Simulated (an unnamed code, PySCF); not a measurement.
Molecule: C6H11 (charge 0, doublet). It need not be the lowest isomer of its formula. SMILES: [CH2]CC/C=C\C
Structure (B3LYP-D3(BJ)/def2-TZVP (unnamed code) minimum search):
```xyz
17

C      2.8006     0.2459     0.7092
C      1.5619     0.6651     0.0098
C      0.5721    -0.5084    -0.2393
C     -0.6369    -0.0657    -1.0038
C     -1.8897     0.0225    -0.5613
C     -2.4022    -0.3191     0.8033
H      2.8920     0.3241     1.7838
H      3.5849    -0.2759     0.1765
H      1.0367     1.4330     0.5828
H      1.8053     1.1071    -0.9628
H      0.3000    -0.9509     0.7190
H      1.0976    -1.2847    -0.8041
H     -0.4446     0.2390    -2.0294
H     -2.6418     0.3809    -1.2586
H     -1.6174    -0.6585     1.4774
H     -2.8858     0.5488     1.2609
H     -3.1613    -1.1050     0.7471
```
Charge 0, spin multiplicity 2.


Property: enthalpy of formation at 298 K (from the atomisation energy, B3LYP-D3(BJ)/def2-TZVP harmonic zero-point and thermal terms from PySCF, and the atoms' enthalpies of formation in the G2/97 table; no spin-orbit terms, and no core term in the frozen-core levels), in kJ/mol. Correlated levels leave the core frozen unless marked. Open shells are spin-unrestricted. Spin-orbit coupling is left out. Non-relativistic unless marked X2C. The coupled-cluster limit lacks core correlation, which all-electron functionals hold. CBS(X,Y): correlation extrapolated as X^-3; Hartree-Fock from the larger set. [CCSD(T)-MP2]/basis is that difference in the basis named.

```tsv
level	program	enthalpy of formation at 298 K (kJ/mol)
HSE06-D3(BJ)/def2-TZVPD	unnamed code + dftd3	97.8
CAM-B3LYP-D3(BJ)/def2-TZVPD	unnamed code + dftd3	133.3
CAM-B3LYP-D4/def2-TZVPD	unnamed code + dftd4	132.3
SCS-MP2/cc-pVTZ	unnamed code	277.6
```

Q: Estimate the value at RI-MP2/CBS(cc-pVTZ,cc-pVQZ)+[CCSD(T)-MP2]/cc-pVTZ as computed with the unnamed code.

A: 172.3 kJ/mol, so SCS-MP2/cc-pVTZ differs from it by 105.3 kJ/mol.
